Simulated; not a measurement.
Reaction: CHN (formonitrile, SMILES C#N) → CN (SMILES [C]#N, doublet) + H (doublet) (the C-H bond breaks)
Each species at its own B3LYP-D3(BJ)/def2-TZVP minimum.

Property: bond dissociation energy (enthalpy at 298 K, B3LYP-D3(BJ) rigid-rotor harmonic-oscillator terms), in kcal/mol. UHF or UKS for unpaired electrons; spin-orbit terms are left out. CBS(X,Y): correlation extrapolated as X^-3, Hartree-Fock from the larger set (Q,5: extrapolated as (X+1)exp(-9√X)). A bracket is a step between two methods taken in the basis named. The functionals are non-relativistic, so their misses hold any scalar relativity. '+ core + X2C': CCSD(T) terms for core correlation (cc-pwCVTZ) and scalar relativity (cc-pVTZ-DK). Where a partner has so few electrons that a lower coupled-cluster level is exact, that level stands in. The UHF reference of CN ([C]#N, doublet) is spin-contaminated (<S^2> up to 0.37 over the pure value in the sets run).

CCSD(T)/CBS(cc-pVQZ,cc-pV5Z) + [CCSDT(Q) - CCSD(T)]/cc-pVQZ + [CCSDTQ - CCSDT(Q)]/cc-pVDZ + core + X2C gives 126.2 kcal/mol.

Question: How far off this value is PBE/def2-TZVPD, in which direction, and which of these levels come nearer: PBE0/def2-TZVPD, wB97M-V/def2-TZVPD, CCSD(T)/CBS(cc-pVQZ,cc-pV5Z) + core + X2C?

Answer: PBE gives 122.9 kcal/mol, 3.3 kcal/mol below it. Differences of the others: PBE0/def2-TZVPD 0.2; wB97M-V/def2-TZVPD 5.6; CCSD(T)/CBS(cc-pVQZ,cc-pV5Z) + core + X2C 1.7 kcal/mol. Nearer than PBE: PBE0/def2-TZVPD, CCSD(T)/CBS(cc-pVQZ,cc-pV5Z) + core + X2C.
